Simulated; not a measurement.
Input (B3LYP-D3(BJ)/def2-TZVP):

Input:
```yaml
crystal:
  periodic: [false, false, false]
  atoms:
    - {symbol: C, position_ang: [0.01039494, 0.00629091, -0.00669360]}
    - {symbol: H, position_ang: [0.00006915, 1.10884415, -0.02774642]}
    - {symbol: H, position_ang: [0.97036873, -0.53604314, -0.02044195]}
    - {symbol: H, position_ang: [-0.93973071, -0.55239154, 0.02760562]}
basis:
  gaussian:
    orbitals: def2-TZVP
hamiltonian:
  xc: b3lyp
  dispersion: d3bj
total_charge: 1
relax: {f_tol: 0.002, max_steps: 150}
```

Output:

```
Functional definition: B3LYP
integrals: 0.00 GiB planned
312 factors; their error is unknown
mean field: 0.07 GiB planned
mean field evaluation 1: about -1071.6269 eV, gradient 3.7e1 eV
mean field evaluation 2: about -1072.7562 eV, gradient 2.8e1 eV
mean field evaluation 4: about -1074.7280 eV, gradient 2.6e-2 eV
mean field evaluation 8: about -1074.7053 eV, gradient 6.6e-5 eV
mean field -1074.70531644 eV, -39.4946919177 hartree, gradient 2.4e-5 eV, S^2 0.000000; 0 other end points of the search recorded, 0 dependent functions left out
the calculation of the forces begins
reference -1074.70546478 eV, -39.4946973691 hartree; 4, 4 occupied and 45, 45 virtual orbitals, 312 factors
relax step   1: F+E_penalty+E_count = -1074.74302361 eV  Δ(F+E_penalty+E_count) = +0.000e0 eV  max|allowed force component| = 3.606e-1 eV/Å  Δτ_max = 0.0000 Å  (21 SCF iters, accepted)
these checks for a lower state are left out or cut short: starts, cluster_reference, orbital_swaps, neighbouring_geometries, increment
integrals: 0.00 GiB planned
312 factors; their error is unknown
mean field: 0.07 GiB planned
mean field evaluation 16: about -1074.6980 eV, gradient 1.4e-4 eV
mean field -1074.69797521 eV, -39.4944221325 hartree, gradient 2.9e-6 eV, S^2 0.000000; 0 other end points of the search recorded, 0 dependent functions left out
the calculation of the forces begins
reference -1074.69812310 eV, -39.4944275674 hartree; 4, 4 occupied and 45, 45 virtual orbitals, 312 factors
relax step   2: F+E_penalty+E_count = -1074.73569600 eV  Δ(F+E_penalty+E_count) = +7.328e-3 eV  max|allowed force component| = 6.831e-1 eV/Å  Δτ_max = 0.0283 Å  (26 SCF iters, rejected (line search))
these checks for a lower state are left out or cut short: starts, cluster_reference, orbital_swaps, neighbouring_geometries, increment
integrals: 0.00 GiB planned
312 factors; their error is unknown
mean field: 0.07 GiB planned
mean field -1074.71125186 eV, -39.4949100404 hartree, gradient 2.7e-6 eV, S^2 0.000000; 0 other end points of the search recorded, 0 dependent functions left out
the calculation of the forces begins
reference -1074.71139947 eV, -39.4949154651 hartree; 4, 4 occupied and 45, 45 virtual orbitals, 312 factors
relax step   3: F+E_penalty+E_count = -1074.74897688 eV  Δ(F+E_penalty+E_count) = -5.953e-3 eV  max|allowed force component| = 3.196e-3 eV/Å  Δτ_max = 0.0110 Å  (26 SCF iters, accepted)
these checks for a lower state are left out or cut short: starts, cluster_reference, orbital_swaps, neighbouring_geometries, increment
integrals: 0.00 GiB planned
312 factors; their error is unknown
mean field: 0.07 GiB planned
mean field evaluation 32: about -1074.7113 eV, gradient 2.4e-6 eV
mean field -1074.71125253 eV, -39.4949100651 hartree, gradient 2.7e-6 eV, S^2 0.000000; 0 other end points of the search recorded, 0 dependent functions left out
the calculation of the forces begins
reference -1074.71140015 eV, -39.4949154898 hartree; 4, 4 occupied and 45, 45 virtual orbitals, 312 factors
relax step   4: F+E_penalty+E_count = -1074.74897769 eV  Δ(F+E_penalty+E_count) = -8.110e-7 eV  max|allowed force component| = 1.234e-4 eV/Å  Δτ_max = 0.0002 Å  (26 SCF iters, accepted)
integrals: 0.00 GiB planned
312 factors; their error is unknown
mean field: 0.07 GiB planned
mean field -1074.71125253 eV, -39.4949100651 hartree, gradient 2.7e-6 eV, S^2 0.000000; 1 other end points of the search recorded, 0 dependent functions left out
the calculation of the forces begins
reference -1074.71140015 eV, -39.4949154898 hartree; 4, 4 occupied and 45, 45 virtual orbitals, 312 factors
Total energy: -1074.74912531 eV, -39.4963018639 hartree
Atom 0 at     0.010274     0.006682    -0.006818 Å, force     0.000019    -0.000067    -0.000035 eV/Å
Atom 1 at     0.000313     1.098252    -0.027512 Å, force    -0.000036    -0.000123     0.000015 eV/Å
Atom 2 at     0.960449    -0.530935    -0.020250 Å, force     0.000085     0.000069     0.000008 eV/Å
Atom 3 at    -0.929933    -0.547299     0.027304 Å, force    -0.000068     0.000122     0.000011 eV/Å
Dipole moment:     0.000000     0.000001    -0.000000 e Å
```
